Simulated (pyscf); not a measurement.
Thermochemistry of product channels of HO–B(OH)–OH (SMILES OB(O)O) + CH₄ (SMILES C) on the singlet surface, in eV, from ωB97M-D3(BJ)/def2-TZVP energies (ideal gas, 1 atm, RRHO with modes under 100 cm⁻¹ raised to 100, one conformer, R ln 2 for chiral ones without a mode under 150 cm⁻¹). Optimised with ωB97X-D3(BJ)/def2-SVP in PySCF.

```csv
products,ΔE,ΔH(298 K),ΔG(600 K),ΔG(900 K)
H₃C–O–B(OH)–OH (SMILES COB(O)O) + H₂ (SMILES [H][H]),+1.26,+1.11,+1.14,+1.13
H₃C–OH (SMILES CO) + HO–BH–OH (SMILES OBO),+2.36,+2.36,+2.14,+2.05
H₂O (SMILES O) + H₃C–B(OH)–OH (SMILES CB(O)O),+1.33,+1.31,+1.10,+0.98
```

The structure of H₃C–B(OH)–OH isn't quite a minimum: it has an imaginary mode of 19 cm⁻¹, counted here as 100 cm⁻¹. Its free energy also includes R ln 2 for chirality, which so soft a mode should rule out, so the ΔG values of its channel are slightly too low.

These are energies of the channels, which say nothing of barriers.
